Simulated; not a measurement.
Input file:

```yaml
crystal:
  periodic: [false, false, false]
  atoms:
    - {symbol: B, position_ang: [0.000000, -0.179775, 0.786527]}
    - {symbol: N, position_ang: [0.000000, 0.067403, -0.564987]}
    - {symbol: H, position_ang: [0.000000, 0.657847, 1.639246]}
    - {symbol: H, position_ang: [0.000000, 0.995722, -0.965199]}
    - {symbol: H, position_ang: [0.000000, -0.661987, -1.258945]}
basis:
  gaussian: {orbitals: def2-SVP}
magnetization: {spin_polarized: true, initial_magnetization: 2}
hamiltonian: {xc: hf}
output: {forces: true, orbitals: {seedname: orbitals}}
```

```sh
$ dft run in.yaml --threads 1 --pin off --events-out ev --progress --plain --max-ram 2393MiB
```

Task: One thing in this input was set wrong on purpose, beside settings that are merely unusual. What is the gravest fault, and what does the program do?

Result: Multiplicity of wrong parity. How the run ends: refused.
```
Error: a molecule whose nuclei and cores have a total charge of 15 cannot have a net charge of 0 together with 2 unpaired electrons
```

Cost: the calculation behind this (5 atoms in its input) lasted 0.03 s of wall time on one thread of Intel Xeon Platinum 8259CL. The host was shared, and the program was a development build.
